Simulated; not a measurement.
The gradient vanishes at this geometry of SiH3.

```xyz
4

Si     0.0000     0.0000     0.0000
H     -0.7304     0.0000     1.2650
H     -0.7304     0.0000    -1.2650
H      1.4607     0.0000     0.0000
```
Charge 0, spin multiplicity 2.

Q: A frequency calculation with Hartree-Fock/def2-TZVP, unrestricted follows. What does it show?

A: First-order saddle, 989i cm⁻¹. Modes (cm⁻¹): 989i, 984, 984, 2376, 2411, 2411. The lowest imaginary mode moves mainly H2, H3, H4. Stepping along it and relaxing lowers the energy by 0.365 eV: the bonds are kept, in a shape that is pyramidal, angles summing to 332° (that point against this one: sorted bond angles differing by up to 9°), and the point group is then C3v (minimum). At the final point <S²> = 0.75.
